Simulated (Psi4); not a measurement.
**CHClF2 (difluorochloromethane): OMP2/6-311+G(d,p) (density fitting for correlation)**

Aim: the vertical singlet–triplet gap of CHClF2 (difluorochloromethane) at OMP2/6-311+G** (density fitting for correlation), from 2 runs. 

Program for the calculation: Psi4 1.11.

1 further run of the same task is left out (set aside as unsound or not needed).

## Step 1: The molecule

The species is CHClF2 (5 atoms), meant as a singlet with charge 0. As SMILES, `FC(F)Cl`. The shape is that of a PBE0-D4/def2-TZVP optimisation.

Bond lengths: F1–C2 1.334 Å, C2–F3 1.334 Å, C2–Cl4 1.763 Å, C2–H5 1.090 Å. Angles: F1–C2–F3 108.3°, F1–C2–Cl4 109.7°, F3–C2–Cl4 109.7°, F1–C2–H5 110.0°, F3–C2–H5 110.0°, Cl4–C2–H5 109.0°.

## Step 2: A single-point energy at OMP2/6-311+G(d,p) (density fitting for correlation)

run.py reads:

```python
import psi4

psi4.set_memory(1600000000)
psi4.set_num_threads(1)
psi4.set_output_file('run.log', False)

geom = psi4.geometry("""
0 1
F
C 1 1.334434
F 2 1.334319 1 108.25988
Cl 2 1.762875 3 109.74064 1 -119.74614
H 2 1.090422 3 110.03349 1 120.27493
units angstrom
symmetry c1
""")

options = {'basis': '6-311+G**', 'reference': 'rhf', 'puream': True, 'e_convergence': 1e-09, 'd_convergence': 1e-08, 'scf_type': 'pk', 'num_frozen_docc': 8}
psi4.set_options(options)

E = psi4.energy('omp2', molecule=geom)
print('E =', round(E, 9))
```

Launch:

```bash
$ python run.py
```

run.log:

```text
[...]
  Running in c1 symmetry.
[...]
  Nuclear repulsion =  168.406760218240407
[...]
  Multiplicity = 1
[...]
  Nalpha       = 21
  Nbeta        = 21
[...]
    Number of basis functions: 102
[...]
   @RHF iter   1:  -696.81828515392829   -3.39103e-01   4.30037e-03 DIIS/ADIIS
[...]
   @RHF iter  11:  -696.89729889343391   -1.04592e-11   5.88965e-09 DIIS
[...]
    Orbital Energies [Eh]
    ---------------------
    Doubly Occupied:
       1A   -104.864805     2A    -26.350625     3A    -26.350579
       4A    -11.493192     5A    -10.592059     6A     -8.060360
       7A     -8.057142     8A     -8.057113     9A     -1.714716
      10A     -1.645856    11A     -1.169229    12A     -0.961300
      13A     -0.828221    14A     -0.806581    15A     -0.777295
      16A     -0.703571    17A     -0.668186    18A     -0.656278
      19A     -0.557615    20A     -0.491236    21A     -0.486561
[...]
  @RHF Final Energy:  -696.89729889343391
   => Energetics <=
    Nuclear Repulsion Energy =            168.4067602182404073
    One-Electron Energy =               -1300.0230771722160625
    Two-Electron Energy =                 434.7190180605417709
    Total Energy =                       -696.8972988934339128
[...]
 Multipole Moments:
 ------------------------------------------------------------------------------------
     Multipole            Electronic (a.u.)      Nuclear  (a.u.)        Total (a.u.)
 ------------------------------------------------------------------------------------
 L = 1.  Multiply by 2.5417464519 to convert [e a0] to [Debye]
 Dipole X            :          0.5871917           -1.0749168           -0.4877251
 Dipole Y            :         -0.6408413            1.0395051            0.3986638
 Dipole Z            :         -0.4631103            0.7516444            0.2885341
 Magnitude           :                                                    0.6928640
[...]
	Warning: cc_lambda option is changed to TRUE
	For this residual convergence, default PCG convergence is:     1.00e-07
[...]
	DF-MP2 Total Energy (a.u.)         :  -697.59161063570843
[...]
	DF-MP2 Total Energy (a.u.)         :  -697.60269042339553
[...]
	DF-OMP2 Total Energy (a.u.)        :  -697.60269042339496
[...]
```

The script printed:

```text
E = -697.602690423
```

It took 48 s on 1 thread of Intel Xeon Platinum 8259CL at 2.50GHz (Skylake/Cascade Lake), shared host; peak memory 0.39 GiB.

## Step 3: The triplet, same level

chclf2.xyz reads:

```xyz
5
CHClF2
F      0.038900    -0.568100     1.222300
C      0.109400     0.023600     0.028300
F      0.844200    -0.745900    -0.776900
Cl    -1.511000     0.208900    -0.640800
H      0.568600     1.007800     0.125800
```

chclf2_ase.py reads:

```python
import numpy as np
from ase.calculators.psi4 import Psi4
from ase.io import read

a = read('chclf2.xyz')
calc = Psi4(atoms=a, method='omp2', basis='6-311+G**', memory='1600MB', num_threads=1, charge=0, multiplicity=3, label='calc', reference='uhf')
calc.psi4.set_options({'puream': True, 'e_convergence': 1e-09, 'd_convergence': 1e-08, 'scf_type': 'pk', 'num_frozen_docc': 8, 'maxiter': 100})
a.calc = calc

print(f'energy: {a.get_potential_energy():.6f} eV')
```

Launch:

```bash
$ python chclf2_ase.py
```

calc.dat:

```text
[...]
  Running in c1 symmetry.
[...]
  Nuclear repulsion =  168.406744960820134
[...]
  Multiplicity = 3
[...]
  Nalpha       = 22
  Nbeta        = 20
[...]
    Number of basis functions: 102
[...]
   @UHF iter   1:  -696.52058462800244   -4.14034e-02   3.91073e-03 ADIIS/DIIS
[...]
   @UHF iter  19:  -696.63775052702977   -8.52651e-12   7.27578e-09 DIIS
[...]
   @S^2 Observed:                2.013707977E+00
[...]
    Orbital Energies [Eh]
    ---------------------
    Alpha Occupied:
       1A   -104.951086     2A    -26.322255     3A    -26.322214
       4A    -11.391209     5A    -10.675052     6A     -8.158957
       7A     -8.139860     8A     -8.133673     9A     -1.688009
      10A     -1.618329    11A     -1.262871    12A     -0.969892
      13A     -0.807207    14A     -0.796964    15A     -0.780918
      16A     -0.684087    17A     -0.669159    18A     -0.642787
      19A     -0.626579    20A     -0.570646    21A     -0.560381
      22A     -0.215516
    Alpha Virtual:
      23A      0.065466    24A      0.090198    25A      0.103416
[...]
  @UHF Final Energy:  -696.63775052702977
   => Energetics <=
    Nuclear Repulsion Energy =            168.4067449608201343
    One-Electron Energy =               -1299.5192124717898423
    Two-Electron Energy =                 434.4747169839399703
    Total Energy =                       -696.6377505270297661
  UHF NO Occupations:
  HONO-2 :   20  A 1.9964318
  HONO-1 :   21  A 1.0000000
[...]
 Multipole Moments:
 ------------------------------------------------------------------------------------
     Multipole            Electronic (a.u.)      Nuclear  (a.u.)        Total (a.u.)
 ------------------------------------------------------------------------------------
 L = 1.  Multiply by 2.5417464519 to convert [e a0] to [Debye]
 Dipole X            :         -0.5367991            0.3419783           -0.1948208
 Dipole Y            :         -0.9719686            1.6382840            0.6663155
 Dipole Z            :         -0.1299896           -0.0079884           -0.1379780
 Magnitude           :                                                    0.7077919
[...]
	Warning: cc_lambda option is changed to TRUE
	For this residual convergence, default PCG convergence is:     1.00e-07
[...]
	DF-SCS-MP2 Total Energy (a.u.)     :  -697.28629660365948
	DF-SOS-MP2 Total Energy (a.u.)     :  -697.27451548829083
[...]
	DF-SCS-OMP2 Total Energy (a.u.)    :  -697.29610240240913
	DF-SOS-OMP2 Total Energy (a.u.)    :  -697.23217416410216
	DF-SCS(N)-OMP2 Total Energy (a.u.) :  -696.96114856898953
[...]
	DF-OMP2 Total Energy (a.u.)        :  -697.32253109683222
[...]
```

The script printed:

```text
energy: -18975.112577 eV
```

Run time: 1.9 min. Hardware: 1 thread of Intel Xeon Platinum 8259CL at 2.50GHz (Skylake/Cascade Lake), shared host; peak memory 0.41 GiB.

## Step 4: What came out

At OMP2/6-311+G** (density fitting for correlation), 8 core orbitals frozen:

| quantity | value |
| --- | --- |
| singlet: total energy | -697.60269 Eh |
| singlet: HOMO energy (Hartree–Fock orbitals) | -13.24 eV |
| singlet: LUMO energy (Hartree–Fock orbitals) | 1.86 eV |
| singlet: HOMO–LUMO gap (Hartree–Fock orbitals) | 15.10 eV |
| singlet: correlation energy (8 core orbitals frozen) | -705.4 mEh |
| triplet: total energy | -697.32253 Eh |
| triplet: HOMO energy (Hartree–Fock orbitals) (highest over α and β) | -5.86 eV |
| triplet: LUMO energy (Hartree–Fock orbitals) (lowest over α and β) | -2.28 eV |
| triplet: correlation energy (8 core orbitals frozen) | -684.8 mEh |
| triplet: ⟨S²⟩ of the reference determinant | 2.014 |
| vertical energy of the triplet above the singlet | 7.624 eV |

At this shape the triplet lies 7.62 eV (736 kJ/mol) above the singlet.
